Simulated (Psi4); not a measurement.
# C2H7N (ethanamine) at TPSS/cc-pVDZ

What is the vertical singlet–triplet gap of C2H7N (ethanamine) at TPSS/cc-pVDZ? 

The calculation is run with Psi4 1.11.

### Step 1. The molecule

C2H7N has 10 atoms, charge 0, and is taken as a singlet. As SMILES, `CCN`. The shape is that of a PBE0-D4/def2-TZVP optimisation.

Bond lengths: C1–C2 1.521 Å, C2–N3 1.454 Å, C1–H4 1.094 Å, C1–H5 1.094 Å, C1–H6 1.094 Å, C2–H7 1.095 Å, C2–H8 1.095 Å, N3–H9 1.013 Å, N3–H10 1.013 Å. Some angles: C1–C2–N3 115.8°, C1–C2–H7 109.6°, C1–C2–H8 109.6°, N3–C2–H7 107.7°, N3–C2–H8 107.7°, C2–C1–H4 111.5°, C2–C1–H5 110.9°, C2–C1–H6 110.9°, C2–N3–H9 110.3°, C2–N3–H10 110.3°.

### Step 2. Energy and gradient at TPSS/cc-pVDZ

Contents of c2h7n.json:

```json
{
  "schema_name": "qcschema_input",
  "schema_version": 1,
  "molecule": {
    "schema_name": "qcschema_molecule",
    "schema_version": 2,
    "symbols": ["C", "C", "N", "H", "H", "H", "H", "H", "H", "H"],
    "geometry": [-1.48532473, 0.93163498, -0.98473628, 0.14947734, -1.23342424, -0.03401507, 2.26162423, -0.51948571, 1.5711183, -3.02998687, 0.24736515, -2.17620861, -0.36811865, 2.26502573, -2.10213134, -2.31869395, 1.97570866, 0.59318503, 0.90876929, -2.2894032, -1.64273892, -1.0191293, -2.57531876, 1.021208, 1.63310132, 0.41762947, 3.11842605, 3.42550655, 0.68370291, 0.64156202],
    "molecular_charge": 0,
    "molecular_multiplicity": 1,
    "fix_symmetry": "c1",
    "fix_com": true,
    "fix_orientation": true
  },
  "driver": "gradient",
  "model": {
    "method": "tpss",
    "basis": "cc-pVDZ"
  },
  "keywords": {
    "reference": "rks",
    "puream": true,
    "e_convergence": 1e-09,
    "d_convergence": 1e-08,
    "scf_type": "pk",
    "dft_radial_points": 99,
    "dft_spherical_points": 590,
    "scf_properties": ["LOWDIN_CHARGES", "MULLIKEN_CHARGES", "MAYER_INDICES"]
  }
}
```

The run is started by

```console
$ psi4 --qcschema c2h7n.json -n 1 --memory 1600MB
```

stdout, shortened:

```text
[...]
  Running in c1 symmetry.
[...]
  Nuclear repulsion =   83.057808106978541
[...]
  Multiplicity = 1
[...]
  Nalpha       = 13
  Nbeta        = 13
[...]
    Number of basis functions: 77
[...]
   @RKS iter   1:  -134.75924660646041   -8.04780e-02   1.19609e-02 ADIIS/DIIS
[...]
   @RKS iter  11:  -135.19524700016407   -3.78009e-12   2.85878e-09 DIIS
[...]
    Orbital Energies [Eh]
    ---------------------
    Doubly Occupied:
       1A    -14.084146     2A    -10.013933     3A     -9.986284
       4A     -0.813816     5A     -0.670090     6A     -0.556239
       7A     -0.447308     8A     -0.392020     9A     -0.366707
      10A     -0.359604    11A     -0.317905    12A     -0.297418
      13A     -0.185705
[...]
  @RKS Final Energy:  -135.19524700016407
   => Energetics <=
    Nuclear Repulsion Energy =             83.0578081069785412
    One-Electron Energy =                -345.4849411068900054
    Two-Electron Energy =                 147.6852409913740587
    DFT Exchange-Correlation Energy =     -20.4533549916266679
    Empirical Dispersion Energy =           0.0000000000000000
    VV10 Nonlocal Energy =                  0.0000000000000000
    Total Energy =                       -135.1952470001640734
[...]
 Multipole Moments:
 ------------------------------------------------------------------------------------
     Multipole            Electronic (a.u.)      Nuclear  (a.u.)        Total (a.u.)
 ------------------------------------------------------------------------------------
 L = 1.  Multiply by 2.5417464519 to convert [e a0] to [Debye]
 Dipole X            :         -7.2164404            7.0477337           -0.1687068
 Dipole Y            :          5.1131988           -4.7224256            0.3907732
 Dipole Z            :         -4.4187096            4.3386222           -0.0800874
 Magnitude           :                                                    0.4331047
[...]
  Mulliken Charges: (a.u.)
   Center  Symbol    Alpha    Beta     Spin     Total
       1     C     3.02325  3.02325  0.00000 -0.04650
       2     C     2.99784  2.99784  0.00000  0.00431
       3     N     3.59574  3.59574  0.00000 -0.19148
       4     H     0.49284  0.49284  0.00000  0.01431
       5     H     0.49177  0.49177  0.00000  0.01646
       6     H     0.49177  0.49177  0.00000  0.01646
       7     H     0.48834  0.48834  0.00000  0.02333
       8     H     0.48833  0.48833  0.00000  0.02333
       9     H     0.46505  0.46505  0.00000  0.06990
      10     H     0.46506  0.46506  0.00000  0.06987
[...]
  -Total Gradient:
     Atom            X                  Y                   Z
    ------   -----------------  -----------------  -----------------
       1        0.001017794736     0.000328328047     0.000796383401
       2        0.000823175044    -0.001516442359     0.000420625220
       3       -0.006900532791     0.015970236644    -0.003407670027
       4        0.006688616756     0.002411789973     0.005092634555
       5       -0.004466329771    -0.005552769419     0.004562939468
       6        0.003457550190    -0.004387066380    -0.006378170377
       7       -0.003269478417     0.004095846098     0.006362425334
       8        0.004532029562     0.005243558105    -0.004427779742
       9        0.004194553903    -0.007501061833    -0.008591656179
      10       -0.006079419016    -0.009092287180     0.005568805772
[...]
```

Wall time 48 s (1 thread of AMD EPYC 9R14 (Zen 4), shared host); peak memory 1.1 GiB.

### Step 3. The triplet: a single-point energy at UTPSS/cc-pVDZ

Contents of c2h7n.dat:

```
memory 1.6 GB

molecule {
  0 3
  C     -0.786000     0.493000    -0.521100
  C      0.079100    -0.652700    -0.018000
  N      1.196800    -0.274900     0.831400
  H     -1.603400     0.130900    -1.151600
  H     -0.194800     1.198600    -1.112400
  H     -1.227000     1.045500     0.313900
  H      0.480900    -1.211500    -0.869300
  H     -0.539300    -1.362800     0.540400
  H      0.864200     0.221000     1.650200
  H      1.812700     0.361800     0.339500
  symmetry c1
  no_reorient
  no_com
}

set basis cc-pVDZ
set reference uks
set puream true
set e_convergence 1e-09
set d_convergence 1e-08
set scf_type pk
set dft_radial_points 99
set dft_spherical_points 590
set maxiter 200

e, wfn = energy('tpss', return_wfn=True)
```

The run is started by

```console
$ psi4 -i c2h7n.dat -o c2h7n.out -n 1
```

c2h7n.out, shortened:

```text
[...]
  Running in c1 symmetry.
[...]
  Nuclear repulsion =   83.057808047011150
[...]
  Multiplicity = 3
[...]
  Nalpha       = 14
  Nbeta        = 12
[...]
    Number of basis functions: 77
[...]
   @UKS iter   1:  -134.55951552646394    1.19253e-01   1.06735e-02 DIIS/ADIIS
[...]
   @UKS iter  15:  -134.95982113109972   -2.44427e-12   4.80951e-09 DIIS
[...]
   @S^2 Observed:                2.003307398E+00
[...]
    Orbital Energies [Eh]
    ---------------------
    Alpha Occupied:
       1A    -14.216163     2A    -10.064650     3A    -10.024547
       4A     -0.914988     5A     -0.720662     6A     -0.605227
       7A     -0.518760     8A     -0.456643     9A     -0.438209
      10A     -0.408041    11A     -0.360356    12A     -0.331461
      13A     -0.328165    14A     -0.003924
    Alpha Virtual:
      15A      0.046299    16A      0.055626    17A      0.084694
      18A      0.102196    19A      0.105728    20A      0.130414
      21A      0.149998    22A      0.191930    23A      0.372951
      24A      0.388902    25A      0.402595    26A      0.423037
[...]
  @UKS Final Energy:  -134.95982113109972
   => Energetics <=
    Nuclear Repulsion Energy =             83.0578080470111502
    One-Electron Energy =                -343.8108137731195484
    Two-Electron Energy =                 146.1282450175307304
    DFT Exchange-Correlation Energy =     -20.3350604225220195
    Empirical Dispersion Energy =           0.0000000000000000
    VV10 Nonlocal Energy =                  0.0000000000000000
    Total Energy =                       -134.9598211310997158
[...]
 Multipole Moments:
 ------------------------------------------------------------------------------------
     Multipole            Electronic (a.u.)      Nuclear  (a.u.)        Total (a.u.)
 ------------------------------------------------------------------------------------
 L = 1.  Multiply by 2.5417464519 to convert [e a0] to [Debye]
 Dipole X            :         -7.5483567            7.0477336           -0.5006231
 Dipole Y            :          4.1963053           -4.7224256           -0.5261202
 Dipole Z            :         -4.7583533            4.3386222           -0.4197311
 Magnitude           :                                                    0.8388088
[...]
```

Run time: 92 s. Hardware: 1 thread of AMD EPYC 9R14 (Zen 4), shared host; peak memory 1.1 GiB.

### Step 4. Results

Level: TPSS/cc-pVDZ.

```
                                        quantity          value
                           singlet: total energy  -135.19525 Eh
                          singlet: dipole moment         1.10 D
                            singlet: HOMO energy       -5.05 eV
                            singlet: LUMO energy        1.33 eV
                          singlet: HOMO–LUMO gap        6.39 eV
               singlet: largest force on an atom     0.912 eV/Å
                           triplet: total energy  -134.95982 Eh
                          triplet: dipole moment         2.13 D
     triplet: HOMO energy (highest over α and β)       -0.11 eV
                                   triplet: ⟨S²⟩          2.003
vertical energy of the triplet above the singlet       6.406 eV
```

In words: At this shape the triplet lies 6.41 eV (148 kcal/mol) above the singlet. The largest force (singlet) is 0.91 eV/Å: the shape isn't a stationary point for this species at this level.
